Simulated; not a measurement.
The input, for the program:

```yaml
crystal:
  periodic: [false, false, false]
  atoms:
    - {symbol: Al, position_ang: [0.000000, 0.000000, 0.000000]}
    - {symbol: P, position_ang: [0.000000, 0.000000, 4.436000]}
basis:
  gaussian: {orbitals: cc-pVDZ}
total_charge: 1
magnetization: {spin_polarized: false, initial_magnetization: 1}
correlation: {method: fic_mrcisd_q, electrons: outside_noble_gas, active_space: {window: {electrons: 3, orbitals: 3}}}
```

```sh
$ dft run in.yaml --threads 1 --pin off --events-out ev --progress --plain --max-ram 2393MiB
```

Output:

```
374 factors; integrals over basis functions are off by at most 3.3e-4 eV
mean field evaluation 1: about -15844.8029 eV, gradient 6.9e0 eV
mean field evaluation 2: about -15844.8141 eV, gradient 6.8e0 eV
mean field evaluation 4: about -15845.0853 eV, gradient 4.0e-1 eV
mean field evaluation 8: about -15845.0885 eV, gradient 1.8e-3 eV
mean field evaluation 16: about -15844.7476 eV, gradient 2.9e0 eV
mean field evaluation 32: about -15844.8135 eV, gradient 2.7e-4 eV
mean field evaluation 64: about -15845.0578 eV, gradient 1.7e0 eV
mean field evaluation 96: about -15844.8135 eV, gradient 8.7e-5 eV
mean field evaluation 128: about -15845.0883 eV, gradient 1.3e-1 eV
mean field evaluation 160: about -15844.8135 eV, gradient 6.8e0 eV
...
contracted CI cycle   1: correlation 0.00000000 eV, 0.0000000000 hartree, residual 1.10e1 eV
contracted CI cycle   2: correlation -3.11062884 eV, -0.1143135013 hartree, residual 2.04e0 eV
contracted CI cycle   3: correlation -3.23224239 eV, -0.1187827170 hartree, residual 4.99e-1 eV
contracted CI cycle   4: correlation -3.23930918 eV, -0.1190424168 hartree, residual 1.06e-1 eV
contracted CI cycle   5: correlation -3.23967049 eV, -0.1190556946 hartree, residual 3.69e-2 eV
contracted CI cycle   6: correlation -3.23972249 eV, -0.1190576057 hartree, residual 1.53e-2 eV
contracted CI cycle   7: correlation -3.23973141 eV, -0.1190579334 hartree, residual 5.99e-3 eV
contracted CI cycle   8: correlation -3.23973248 eV, -0.1190579727 hartree, residual 2.10e-3 eV
contracted CI cycle   9: correlation -3.23973261 eV, -0.1190579776 hartree, residual 8.38e-4 eV
contracted CI cycle  10: correlation -3.23973264 eV, -0.1190579784 hartree, residual 3.55e-4 eV
state -15845.50600216 eV, -582.3116051095 hartree; corrected -15849.08206014 eV, -582.4430228163 hartree
state -15845.50600216 eV, -582.3116051095 hartree; corrected -15849.08206014 eV, -582.4430228163 hartree
the orbitals are reached from a further start. From the first start the search ends at -15845.56824081 eV, -582.3138923378 hartree
WARN: the results are in doubt because another end's mean lies 0.062 eV lower, and its corrected mean 0.100 eV higher
Total energy: -15849.08206014 eV, -582.4430228163 hartree
In doubt: another end's mean lies 0.062 eV lower, and its corrected mean 0.100 eV higher
```

Natural occupations: 1.3732 1.0000 0.6268.

Ran on 1 thread of Arm Neoverse V2, shared host: 2.6 s wall, 0.08 GiB peak host memory.
